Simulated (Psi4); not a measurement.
# C2HClF2 (SMILES FC(F)=CCl) at HF/3-21G

Aim: the energy change on altering one bond length of C2HClF2 at HF/3-21G, from 2 runs. 

The calculation is run with Psi4 1.11.

1 further run of the same task is left out (it didn't finish).

## Step 1: The molecule

C2HClF2: 6 atoms, total charge 0, spin state singlet. As SMILES, `FC(F)=CCl`. The shape is that of a PBE0-D4/def2-TZVP optimisation.

Bond lengths: F1–C2 1.312 Å, C2–F3 1.305 Å, C2–C4 1.321 Å, C4–Cl5 1.706 Å, C4–H6 1.079 Å. Angles: F1–C2–F3 111.1°, F1–C2–C4 123.1°, F3–C2–C4 125.8°, C2–C4–Cl5 122.3°, C2–C4–H6 120.1°, Cl5–C4–H6 117.5°.

## Step 2: The energy at HF/3-21G

job.in

```
memory 2.2 GB

molecule {
  0 1
  F
  C 1 R2
  F 2 R3 1 A3
  C 2 R4 3 A4 1 D4
  Cl 4 R5 2 A5 3 D5
  H 4 R6 2 A6 3 D6

  R2 = 1.311824
  R3 = 1.305237
  A3 = 111.06578
  R4 = 1.320627
  A4 = 125.79167
  D4 = 179.99934
  R5 = 1.706194
  A5 = 122.32738
  D5 = 2e-05
  R6 = 1.078919
  A6 = 120.12414
  D6 = 179.9992
  symmetry c1
  no_reorient
  no_com
}

set {
  basis 3-21G
  puream true
  e_convergence 1e-09
  d_convergence 1e-08
  scf_type pk
}

e_tot, wfn = energy("hf", return_wfn=True)
```

On the command line:

```
$ psi4 -i job.in -o job.out -n 1
```

job.out, shortened:

```text
[...]
  Running in c1 symmetry.
[...]
  Nuclear repulsion =  213.574865503315152
[...]
  Multiplicity = 1
[...]
  Nalpha       = 24
  Nbeta        = 24
[...]
    Number of basis functions: 51
[...]
   @RHF iter   1:  -730.87526500515173   -3.06806e-01   6.86325e-03 DIIS/ADIIS
[...]
   @RHF iter  12:  -730.94217816683954   -1.47793e-12   5.33260e-09 DIIS
[...]
    Orbital Energies [Eh]
    ---------------------
    Doubly Occupied:
       1A   -104.129290     2A    -26.244065     3A    -26.240789
       4A    -11.408868     5A    -11.268471     6A    -10.526121
       7A     -7.990177     8A     -7.985272     9A     -7.985027
      10A     -1.728300    11A     -1.657521    12A     -1.201685
      13A     -1.052478    14A     -0.880729    15A     -0.811060
      16A     -0.780682    17A     -0.760227    18A     -0.693605
      19A     -0.673861    20A     -0.662420    21A     -0.597584
      22A     -0.536515    23A     -0.477298    24A     -0.385319
[...]
  @RHF Final Energy:  -730.94217816683954
   => Energetics <=
    Nuclear Repulsion Energy =            213.5748655033151522
    One-Electron Energy =               -1435.6793580931948782
    Two-Electron Energy =                 491.1623144230401863
    Total Energy =                       -730.9421781668395397
[...]
 Multipole Moments:
 ------------------------------------------------------------------------------------
     Multipole            Electronic (a.u.)      Nuclear  (a.u.)        Total (a.u.)
 ------------------------------------------------------------------------------------
 L = 1.  Multiply by 2.5417464519 to convert [e a0] to [Debye]
 Dipole X            :          0.0000074            0.0000065            0.0000140
 Dipole Y            :         -2.2404174            2.6705527            0.4301352
 Dipole Z            :         -0.6079846            0.2748136           -0.3331710
 Magnitude           :                                                    0.5440765
[...]
```

It took 5.4 s on 1 thread of Intel Xeon at 2.50GHz (Skylake/Cascade Lake), shared host; peak memory 0.19 GiB.

## Step 3: The distorted shape

job.json

```json
{
  "schema_name": "qcschema_input",
  "schema_version": 1,
  "molecule": {
    "schema_name": "qcschema_molecule",
    "schema_version": 2,
    "symbols": ["F", "C", "F", "C", "Cl", "H"],
    "geometry": [1.84041183, -1.86838545, 2.62307781, 0.64353489, -1.39939322, 0.50342871, 0.50154087, -3.42219386, -0.90082677, -0.4126406, 1.18442364, -0.1635558, -1.96344434, 1.75069897, -2.93304392, -0.19615357, 2.74388233, 1.13188926],
    "molecular_charge": 0,
    "molecular_multiplicity": 1,
    "fix_symmetry": "c1",
    "fix_com": true,
    "fix_orientation": true
  },
  "driver": "energy",
  "model": {
    "method": "hf",
    "basis": "3-21G"
  },
  "keywords": {
    "reference": "rhf",
    "puream": true,
    "e_convergence": 1e-09,
    "d_convergence": 1e-08,
    "scf_type": "pk",
    "scf_properties": ["DIPOLE", "QUADRUPOLE", "LOWDIN_CHARGES"]
  }
}
```

On the command line:

```
$ psi4 --qcschema job.json -n 1 --memory 2200MB
```

stdout, shortened:

```text
[...]
  Running in c1 symmetry.
[...]
  Nuclear repulsion =  206.006429634193523
[...]
  Multiplicity = 1
[...]
  Nalpha       = 24
  Nbeta        = 24
[...]
    Number of basis functions: 51
[...]
   @RHF iter   1:  -730.80998672636031   -5.52165e-01   7.62101e-03 DIIS/ADIIS
[...]
   @RHF iter  13:  -730.89715758194563   -3.41061e-13   2.79742e-09 DIIS
[...]
    Orbital Energies [Eh]
    ---------------------
    Doubly Occupied:
       1A   -104.128553     2A    -26.256218     3A    -26.253072
       4A    -11.440716     5A    -11.290474     6A    -10.525672
       7A     -7.989758     8A     -7.984783     9A     -7.984532
      10A     -1.737276    11A     -1.666353    12A     -1.183474
      13A     -1.002191    14A     -0.884952    15A     -0.809522
      16A     -0.782683    17A     -0.771311    18A     -0.700579
      19A     -0.679563    20A     -0.650274    21A     -0.593766
      22A     -0.527993    23A     -0.474164    24A     -0.352767
[...]
  @RHF Final Energy:  -730.89715758194563
   => Energetics <=
    Nuclear Repulsion Energy =            206.0064296341935233
    One-Electron Energy =               -1420.4658778232355871
    Two-Electron Energy =                 483.5622906070965428
    Total Energy =                       -730.8971575819456348
[...]
 Multipole Moments:
 ------------------------------------------------------------------------------------
     Multipole            Electronic (a.u.)      Nuclear  (a.u.)        Total (a.u.)
 ------------------------------------------------------------------------------------
 L = 1.  Multiply by 2.5417464519 to convert [e a0] to [Debye]
 Dipole X            :         11.2589546          -11.1117673            0.1471873
 Dipole Y            :         16.6366378          -16.3992665            0.2373713
 Dipole Z            :         31.6147046          -31.1903606            0.4243440
 Magnitude           :                                                    0.5080129
 L = 2.  Multiply by 1.3450342976 to convert [e a0^2] to [Debye ang]
 Quadrupole XX       :       -128.3248683          101.8297958          -26.4950725
 Quadrupole XY       :        114.2055219         -113.7045388            0.5009831
[...]
```

The result, in JSON:

```text
{
 "driver": "energy",
 "model": {
  "method": "hf",
  "basis": "3-21G"
 },
 "success": true,
 "return_result": -730.8971575819456,
 "properties": {
  "calcinfo_nbasis": 51,
  "calcinfo_nmo": 51,
  "calcinfo_nalpha": 24,
  "calcinfo_nbeta": 24,
  "calcinfo_natom": 6,
  "nuclear_repulsion_energy": 206.00642963419352,
  "return_energy": -730.8971575819456,
  "scf_one_electron_energy": -1420.4658778232356,
  "scf_two_electron_energy": 483.56229060709654,
  "scf_dipole_moment": [0.14718727729754733, 0.23737132831592334, 0.4243440078521239],
  "scf_total_energy": -730.8971575819456,
  "scf_iterations": 13
 }
}
```

Wall time 4.8 s (1 thread of Intel Xeon at 2.50GHz (Skylake/Cascade Lake), shared host); peak memory 0.19 GiB.

## Step 4: Summary of results

Level: HF/3-21G.

| quantity | value |
| --- | --- |
| first shape: total energy | -730.94218 Eh |
| first shape: dipole moment | 1.38 D |
| first shape: HOMO energy | -10.49 eV |
| first shape: LUMO energy | 4.40 eV |
| first shape: HOMO–LUMO gap | 14.88 eV |
| distorted shape: total energy | -730.89716 Eh |
| distorted shape: dipole moment | 1.29 D |
| distorted shape: HOMO energy | -9.60 eV |
| distorted shape: LUMO energy | 3.05 eV |
| distorted shape: HOMO–LUMO gap | 12.65 eV |
| energy change with the C2–C4 bond stretched from 1.321 to 1.519 Å | 1.225 eV |

In words: With the C2–C4 bond stretched from 1.321 to 1.519 Å the energy rises by 1.23 eV (118 kJ/mol). The first shape isn't relaxed at this level, so the change isn't measured from a minimum.
